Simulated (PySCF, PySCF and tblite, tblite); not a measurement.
# C3H7NS2: a path driven as rotation about a bond, and NMR exchange

Aim: the barrier and rate of rotation about a bond in C3H7NS2 (`NC(=S)CCS`), and what it does to NMR lines.

Computed with tblite 0.8.0 (tight binding) and PySCF 2.14.0 (DFT, with response routines of our own); each step states its level. Atoms count from 0 throughout.

## 1. The molecule as given

13 atoms, charge 0, multiplicity 1; geometry from: force field or distance geometry start.

Bonds of the start (Å): C1–C3 1.51, C1–S2 1.66, C3–C4 1.53, C3–H8 1.10, C3–H9 1.08, C4–H10 1.10, C4–H11 1.09, C4–S5 1.82, N0–C1 1.37, N0–H6 1.01, N0–H7 1.01, S5–H12 1.33.

## 2. GFN2-xTB relaxation, start minimum

Job settings and geometry (Å):

```
{"job": {"xc": "GFN2-xTB", "basis": "xTB", "kind": "relax"}, "charge": 0, "multiplicity": 1}
N     -0.994900     0.004300     1.540700
C     -0.829100     1.022500     0.638100
S     -1.172600     2.583800     1.080200
C     -0.310500     0.643200    -0.733300
C      1.148300     0.185200    -0.690800
S      1.331800    -1.555900    -0.194700
H     -1.284300     0.235300     2.485500
H     -0.623000    -0.917900     1.381400
H     -0.954200    -0.145300    -1.144500
H     -0.396100     1.501500    -1.388300
H      1.576900     0.276200    -1.702200
H      1.738000     0.805300    -0.017400
H      0.765300    -2.093400    -1.272500
```

Command:

```console
$ OMP_NUM_THREADS=1 python ens_run.py task.json out
```

The driver reads the study from task.json and runs its stages one after another.

The program printed:

```text
step      E/eV     max force
  0    -527.64609    1.133
  1    -527.68284    0.405
  2    -527.69257    0.213
  3    -527.69797    0.202
  4    -527.70142    0.211
  5    -527.70505    0.133
  6    -527.70654    0.092
  7    -527.70728    0.077
  8    -527.70774    0.075
  9    -527.70818    0.066
 10    -527.70859    0.067
 11    -527.70902    0.054
 12    -527.70956    0.064
 13    -527.71025    0.085
 14    -527.71096    0.086
 15    -527.71152    0.064
 16    -527.71195    0.065
 17    -527.71237    0.061
 18    -527.71282    0.059
 19    -527.71325    0.054
 20    -527.71361    0.047
 21    -527.71387    0.049
 22    -527.71407    0.034
 23    -527.71423    0.034
 24    -527.71438    0.030
 25    -527.71451    0.033
 26    -527.71463    0.030
 27    -527.71472    0.027
 28    -527.71481    0.028
 29    -527.71492    0.042
 30    -527.71508    0.049
 31    -527.71530    0.042
 32    -527.71552    0.053
 33    -527.71573    0.046
 34    -527.71592    0.049
 35    -527.71610    0.048
 36    -527.71624    0.033
 37    -527.71635    0.032
 38    -527.71647    0.036
 39    -527.71662    0.050
 40    -527.71677    0.045
 41    -527.71686    0.027
 42    -527.71691    0.020
 43    -527.71697    0.023
 44    -527.71702    0.025
 45    -527.71706    0.019
 46    -527.71708    0.010
 47    -527.71709    0.011
 48    -527.71710    0.011
 49    -527.71711    0.007
 50    -527.71711    0.004
 51    -527.71711    0.006
 52    -527.71712    0.009
 53    -527.71712    0.008
 54    -527.71712    0.005
 55    -527.71713    0.004
 56    -527.71713    0.004
 57    -527.71713    0.004
 58    -527.71713    0.005
 59    -527.71713    0.004
 60    -527.71713    0.003
```

Gain 0.071 eV; displacement 0.09 Å root mean square.

## 3. Relaxed scan, rotation

Job settings and geometry (Å):

```
{"job": {"xc": "GFN2-xTB", "basis": "xTB", "coordinate": [["t", [2, 1, 0, 6], 0.25], ["t", [2, 1, 0, 7], 0.25], ["t", [3, 1, 0, 6], 0.25], ["t", [3, 1, 0, 7], 0.25]], "kind": "drive"}, "charge": 0, "multiplicity": 1}
N     -0.971227    -0.027376     1.491918
C     -0.826911     1.001110     0.646122
S     -1.210637     2.535172     1.075762
C     -0.316236     0.678293    -0.731424
C      1.132996     0.194580    -0.720772
S      1.333771    -1.513470    -0.095237
H     -1.235728     0.173176     2.443152
H     -0.565585    -0.929223     1.280030
H     -0.957234    -0.079977    -1.191276
H     -0.370926     1.586720    -1.333446
H      1.555510     0.222546    -1.724300
H      1.741975     0.812644    -0.061678
H      0.685844    -2.109352    -1.096580
```

The program printed:

```text
point  coordinate     E/eV
  0     17.600     -527.67339
  1     32.000     -527.54837
  2     46.600     -527.37009
  3     61.800     -527.16675
  4     77.500     -527.01006
  5     93.600     -526.96586
  6    109.600     -527.05159
  7    125.000     -527.21455
  8    140.000     -527.39727
  9    154.600     -527.55510
 10    169.100     -527.65570
 11    183.400     -527.71470
```

The highest point is number 5, 16.3 kcal/mol above the first.

## 4. Nudged elastic band, leg 1

The job, as its differences from that of step 3:

```diff
@@ -1,2 +1,2 @@
-{"job": {"xc": "GFN2-xTB", "basis": "xTB", "coordinate": [["t", [2, 1, 0, 6], 0.25], ["t", [2, 1, 0, 7], 0.25], ["t", [3, 1, 0, 6], 0.25], ["t", [3, 1, 0, 7], 0.25]], "kind": "drive"}, "charge": 0, "multiplicity": 1}
+{"job": {"xc": "GFN2-xTB", "basis": "xTB", "kind": "neb"}, "charge": 0, "multiplicity": 1}
 N     -0.971227    -0.027376     1.491918
```

The program printed:

```text
image   E - E0 / eV
  0       0.0000
  1       0.1734
  2       0.7515
  3       0.5497
  4       0.1161
  5       0.0142
  6      -0.0000
```

The highest point is number 2, 17.3 kcal/mol above the first.

## 5. Saddle search, leg 1

Job settings and geometry (Å):

```
{"job": {"xc": "GFN2-xTB", "basis": "xTB", "kind": "saddle"}, "charge": 0, "multiplicity": 1}
N     -1.096310    -0.484554     1.343394
C     -0.668366     0.687527     0.693035
S     -0.470751     2.126083     1.429530
C     -0.325966     0.492591    -0.749826
C      1.139775     0.068557    -0.893301
S      1.528103    -1.518215    -0.083529
H     -2.034625    -0.368510     1.717286
H     -0.495348    -0.682854     2.141267
H     -0.972764    -0.280692    -1.169355
H     -0.457448     1.429112    -1.294628
H      1.404869    -0.018065    -1.946565
H      1.795032     0.797109    -0.415762
H      0.653800    -2.248090    -0.771547
```

The program printed:

```text
step      E/eV     max force
  0    -526.96562   0.0306
  1    -526.96649   0.0851
  2    -526.96615   0.0270
  3    -526.96683   0.0415
  4    -526.96696   0.0356
  5    -526.96696   0.0343
  6    -526.96702   0.0024
lowest wavenumbers (cm-1): -522.4 34.9 78.8 158.8 207.9 295.7
```

Point group C1; 1 imaginary mode, 522i cm⁻¹, carried by H6, H7. Steps downhill from it reached both ends.

## 6. Saddle search, other pyramid

Job settings and geometry (Å):

```
{"job": {"xc": "GFN2-xTB", "basis": "xTB", "kind": "saddle"}, "charge": 0, "multiplicity": 1}
N     -1.161173    -0.489176     1.323895
C     -0.650635     0.664985     0.700214
S     -0.357311     2.071143     1.465972
C     -0.324565     0.481974    -0.749490
C      1.145278     0.088142    -0.919645
S      1.584421    -1.464227    -0.067714
H     -0.506301    -1.263148     1.244847
H     -2.013668    -0.793993     0.857387
H     -0.964649    -0.299010    -1.164865
H     -0.482200     1.419039    -1.286775
H      1.386608    -0.025124    -1.976315
H      1.795225     0.844336    -0.479592
H      0.671931    -2.221025    -0.672078
```

The program printed:

```text
step      E/eV     max force
  0    -526.79180   0.6041
  1    -526.83313   0.3644
  2    -526.85467   0.2053
  3    -526.87043   0.1063
  4    -526.87253   0.3973
  5    -526.87387   0.1032
  6    -526.87790   0.0300
  7    -526.88086   0.0884
  8    -526.87935   0.0168
  9    -526.88086   0.0258
 10    -526.88172   0.0433
 11    -526.88219   0.0208
 12    -526.88225   0.0108
 13    -526.88226   0.0010
lowest wavenumbers (cm-1): -485.0 43.9 114.3 183.5 241.0 285.9
```

Point group C1; 1 imaginary mode, 485i cm⁻¹, carried by H7, H6. Steps downhill from it reached both ends.

## 7. DFT refinement, start: PBE0-D3(BJ)/def2-SVP

Job settings and geometry (Å):

```
{"job": {"xc": "PBE0", "basis": "def2-SVP", "kind": "refine"}, "charge": 0, "multiplicity": 1}
N     -0.971227    -0.027376     1.491918
C     -0.826911     1.001110     0.646122
S     -1.210637     2.535172     1.075762
C     -0.316236     0.678293    -0.731424
C      1.132996     0.194580    -0.720772
S      1.333771    -1.513470    -0.095237
H     -1.235728     0.173176     2.443152
H     -0.565585    -0.929223     1.280030
H     -0.957234    -0.079977    -1.191276
H     -0.370926     1.586720    -1.333446
H      1.555510     0.222546    -1.724300
H      1.741975     0.812644    -0.061678
H      0.685844    -2.109352    -1.096580
```

The program printed:

```text
step      E/eV     max force
  0    -26363.17130   0.7945
  1    -26363.21087   0.1481
  2    -26363.21287   0.2292
  3    -26363.21183   0.0935
  4    -26363.21370   0.0376
  5    -26363.21406   0.0272
  6    -26363.21430   0.0887
  7    -26363.21450   0.0481
  8    -26363.21469   0.0345
  9    -26363.21470   0.0243
 10    -26363.21471   0.0032
```

Run time: 2.7 min. Hardware: 1 thread of Arm Neoverse N1, shared host; peak memory 0.57 GiB.

Gain 0.043 eV; displacement 0.13 Å root mean square.

DFT refinement, saddle of leg 1: PBE0-D3(BJ)/def2-SVP:

Job settings and geometry (Å):

```
{"job": {"xc": "PBE0", "basis": "def2-SVP", "kind": "refine"}, "charge": 0, "multiplicity": 1}
N     -1.161173    -0.489176     1.323895
C     -0.650635     0.664985     0.700214
S     -0.357311     2.071143     1.465972
C     -0.324565     0.481974    -0.749490
C      1.145278     0.088142    -0.919645
S      1.584421    -1.464227    -0.067714
H     -2.078642    -0.308851     1.723735
H     -0.564286    -0.762206     2.102657
H     -0.964649    -0.299010    -1.164865
H     -0.482200     1.419039    -1.286775
H      1.386608    -0.025124    -1.976315
H      1.795225     0.844336    -0.479592
H      0.671931    -2.221025    -0.672078
```

The program printed:

```text
step      E/eV     max force
  0    -26362.14462   0.7806
  1    -26362.19336   0.2485
  2    -26362.19878   0.2637
  3    -26362.19971   0.2365
  4    -26362.20133   0.0733
  5    -26362.20153   0.1090
  6    -26362.20090   0.1852
  7    -26362.20178   0.0656
  8    -26362.20184   0.0244
  9    -26362.20186   0.0062
```

Wall time 2.5 min (1 thread of Arm Neoverse N1, shared host); peak memory 0.6 GiB.

Gain 0.057 eV; displacement 0.11 Å root mean square.

DFT refinement: PBE0-D3(BJ)/def2-SVP:

Job settings and geometry (Å):

```
{"job": {"xc": "PBE0", "basis": "def2-SVP", "kind": "refine"}, "charge": 0, "multiplicity": 1}
N     -1.102482    -0.388305     1.446095
C     -0.729779     0.710724     0.658652
S     -0.674048     2.196547     1.304876
C     -0.316857     0.480869    -0.773228
C      1.144495     0.027563    -0.853257
S      1.426745    -1.654927    -0.199133
H     -0.348909    -1.077216     1.469765
H     -1.922651    -0.856781     1.070709
H     -0.959278    -0.270735    -1.243091
H     -0.405010     1.419318    -1.323035
H      1.494403     0.041739    -1.884547
H      1.776696     0.678915    -0.250178
H      0.739635    -2.293795    -1.147788
```

The program printed:

```text
step      E/eV     max force
  0    -26362.07616   0.8315
  1    -26362.13242   0.2404
  2    -26362.13768   0.2369
  3    -26362.13751   0.1957
  4    -26362.13990   0.0554
  5    -26362.13505   0.2653
  6    -26362.13983   0.0749
  7    -26362.14004   0.0129
```

Wall time 2 min (1 thread of Arm Neoverse N1, shared host); peak memory 0.57 GiB.

Gain 0.064 eV; displacement 0.12 Å root mean square.

[end of part 1 of 2]
